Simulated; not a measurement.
`FC1CC1` + NH₃ → `NC1CC1` + H–F at 400 K and 1 bar (substitution at a C–F bond).

Program: an electronic-structure code. Geometries: PBE0-D4/def2-TZVP. ΔE: electronic, gas phase. CCSD(T)/CBS adds triple-zeta CCSD(T) − MP2 to the extrapolated MP2 energy (def2 sets, frozen cores). This one scheme is used for every species. One conformer a species, not always the lowest.

```tsv
species	CCSD(T)/CBS energy (Eh)	H − E (kJ/mol)	S (J/(mol·K))
`FC1CC1`	-216.91305	214.2	293.5
NH₃	-56.50880	104.2	203.1
`NC1CC1`	-173.03488	283.3	304.2
H–F	-100.39570	36.5	182.2
```

H − E and S are ideal-gas, rigid-rotor, harmonic terms from PBE0-D4/def2-TZVP, for one conformer and one mirror image of each species. 1 Eh = 2625.50 kJ/mol, R = 8.31446 J/(mol·K).

Question: By hand: ΔE, ΔH, ΔS and ΔG.

Answer: ΔE = (-173.03488) + (-100.39570) − (-216.91305) − (-56.50880) = -0.00873 Eh = -22.9 kJ/mol. Δ(H − E) = 283.3 + 36.5 − 214.2 − 104.2 = 1.4, so ΔH = -21.5 kJ/mol. ΔS = 304.2 + 182.2 − 293.5 − 203.1 = -10.2 J/(mol·K). ΔG = -21.5 − 400 × (-10.2)/1000 = -17.4 kJ/mol.

Question: By hand: the equilibrium constant, and the temperature at which ΔG would vanish if ΔH and ΔS stayed fixed.

Answer: log₁₀ K = −ΔG/(RT ln 10) = 2.3. ΔG = 0 at ΔH/ΔS = 2108 K, though so small a ΔS makes that figure unsure.

The number of gas molecules stays the same, so ΔS is small and ΔH decides. A doubt of 5 kJ/mol in ΔE shifts log₁₀ K by 0.7 here. Other conformers and mirror images would add mixing entropy, several J/(mol·K) or more a flexible species. These are equilibria of isolated gas molecules and say nothing of rates. Largest T1 diagnostic: 0.010 (customary marks: 0.02 for closed shells, 0.045 for open ones).

Wall-clock times of runs on species here (2 to 11 atoms): PBE0-D4/def2-TZVP relaxation (4 runs), 0.76 to 18 s each; PBE0-D4/def2-TZVP vibrational analysis (4 runs), 1.2 to 63 s each. They ran on 2 to 4 threads of AMD EPYC 7R13 or Arm Neoverse V2 (where recorded). Some hosts were shared with other jobs. The program was a development build.
